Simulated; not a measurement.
This script for vertical energies of changing the electron count of C3H4O2, SMILES C=COC=O with the Python package of the program (0.2.0) holds a mistake.

Script `run_ip.py`:
```python
"""Vertical ionisation energy and electron affinity of C3H4O2."""

import dft as az


def energy(molecule, charge=0, unpaired=0):
    calc = (
        molecule.calculation()
        .basis(gaussian="def2-SVPD")
        .functional("PBE0")
        .stress()
    )
    if charge:
        calc = calc.charge(charge)
    if unpaired:
        calc = calc.spin("collinear", total=unpaired)
    return calc.run(threads=1).report["free_energy_ev"]


def main() -> None:
    c3h4o2 = (
        az.Crystal.molecule()
        .atom("C", [0.548, -0.6741, -1.1609])
        .atom("C", [0.5856, -0.7632, 0.1534])
        .atom("O", [-0.0587, 0.0025, 1.1466])
        .atom("C", [-0.7861, 1.0659, 0.9192])
        .atom("O", [-1.221, 1.5197, -0.1602])
        .atom("H", [-0.101, 0.1495, -1.6559])
        .atom("H", [1.0699, -1.3028, -1.8212])
        .atom("H", [1.2316, -1.5103, 0.6203])
        .atom("H", [-1.1797, 1.4664, 1.9416])
    )

    # delta-SCF style differences, no relaxation
    parent = energy(c3h4o2, 0, 0)
    cation = energy(c3h4o2, 1, 1)
    print(f"E(N)   = {parent:.5f} eV")
    print(f"E(N-1) = {cation:.5f} eV  (1 unpaired)")
    print(f"vertical ionisation energy {cation - parent:.3f} eV")
    anion = energy(c3h4o2, -1, 1)
    print(f"E(N+1) = {anion:.5f} eV  (1 unpaired)")
    print(f"vertical electron affinity {parent - anion:.3f} eV" + ("" if anion < parent else " (unbound in this basis)"))
    print(f"fundamental gap IP - EA = {cation + anion - 2 * parent:.3f} eV")


if __name__ == "__main__":
    main()
```

`python run_ip.py` gives:
```text
Traceback (most recent call last):
  File "run_ip.py", line 47, in <module>
    main()
    ~~~~^^
  File "run_ip.py", line 35, in main
    parent = energy(c3h4o2, 0, 0)
  File "run_ip.py", line 17, in energy
    return calc.run(threads=1).report["free_energy_ev"]
           ~~~~~~~~^^^^^^^^^^^
  ...
dft.RefusalError: invalid value for `basis.gaussian`: such a run doesn't read output.stress; remove what it names
```
(Library frames cut from the traceback.)

What is wrong, and how is it mended?

The fault: a molecule has no stress. The correction:

```diff
--- before
+++ after
@@ -10,3 +10,2 @@
         .functional("PBE0")
-        .stress()
     )
```

With that change:

```console
$ python run_ip.py
E(N)   = -7255.79658 eV
E(N-1) = -7245.54929 eV  (1 unpaired)
vertical ionisation energy 10.247 eV
E(N+1) = -7254.82067 eV  (1 unpaired)
vertical electron affinity -0.976 eV (unbound in this basis)
fundamental gap IP - EA = 11.223 eV
```

What to keep in mind:
- Total energies depend on the basis set; only differences at equal settings carry meaning.
- The geometry is a force-field or estimated start, not a minimum of this method, and the basis set is short of its limit. All parts are taken at fixed geometry, without zero-point energy. At an unrelaxed start these energies can be a whole eV from those at the minimum, and a small affinity can change sign.
- A negative electron affinity means that the anion is unbound here; its size hangs on the basis and tends to about zero as the basis grows, and so does its part in any gap built on it.
- Timing: 33 s on 1 thread of Arm Neoverse V1, with other jobs on the host, peak memory 0.38 GiB.
